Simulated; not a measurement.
# What a trial cell of Zr2Au relaxes into

Computed with DFT PBE, scalar-relativistic, plane waves, PAW. Cutoff 420 eV, Γ-centred k mesh, Gaussian smearing, no spin polarisation in the final step.

Zr2Au was placed on the sites of a reported Cr2B cell (I4/mcm, No. 140), with Au in place of B, Zr in place of Cr, at a guessed volume.

```
Zr Au
1.0
    -3.34026    3.34026    2.78044
     3.34026   -3.34026    2.78044
     3.34026    3.34026   -2.78044
Zr Au
4 2
Cartesian
  1.1156 4.4559 0.0000
  2.2246 1.1156 0.0000
  2.2246 -1.1156 2.7804
  1.1156 2.2246 2.7804
  0.0000 0.0000 1.3902
  0.0000 0.0000 4.1707
```

Cell and atoms relax at zero pressure; the relaxation can't lower the symmetry of the start. After a coarse first stage the cell is made exact in the group found at 0.06 Å.

Formation energies are uncorrected and refer to the elements' standard structures at the same level.

**Question.** Describe the relaxed structure.

**Answer.** It keeps I4/mcm (No. 140). Conventional cell: a = 6.822 Å, c = 5.514 Å. Around Zr lie 4 Au at 2.93 Å, 1 Zr at 2.97 Å, 6 Zr at 3.32–3.47 Å and 4 Zr at 3.65 Å; around Au lie 2 Au at 2.76 Å and 8 Zr at 2.93 Å.

```cif
data_structure
_symmetry_space_group_name_H-M 'I4/mcm'
_symmetry_Int_Tables_number 140
_cell_length_a 6.8223
_cell_length_b 6.8223
_cell_length_c 5.5144
_cell_angle_alpha 90.000
_cell_angle_beta 90.000
_cell_angle_gamma 90.000
_cell_volume 256.66
loop_
_atom_site_label
_atom_site_type_symbol
_atom_site_symmetry_multiplicity
_atom_site_Wyckoff_symbol
_atom_site_fract_x
_atom_site_fract_y
_atom_site_fract_z
_atom_site_occupancy
Zr1 Zr 8 h 0.15401 0.65401 0.50000 1
Au1 Au 4 a 0.00000 0.00000 0.75000 1
```

**Question.** What are its volume, energy, density and gap?

**Answer.** The volume per atom is 21.39 Å³ and the density is 9.82 g/cm³. The energy over the elements is -0.37 eV/atom. The gap on the 10×10×10 mesh is 0 eV (a metal).

The final run used a 10×10×10 mesh on its 6-atom cell and 0.10 eV smearing. The k mesh leaves about 4 meV/atom of noise in metals. Spin–orbit coupling is left out. A structure relaxed within its symmetry needn't be a true minimum. The steps took roughly 2.1 core-minutes in all.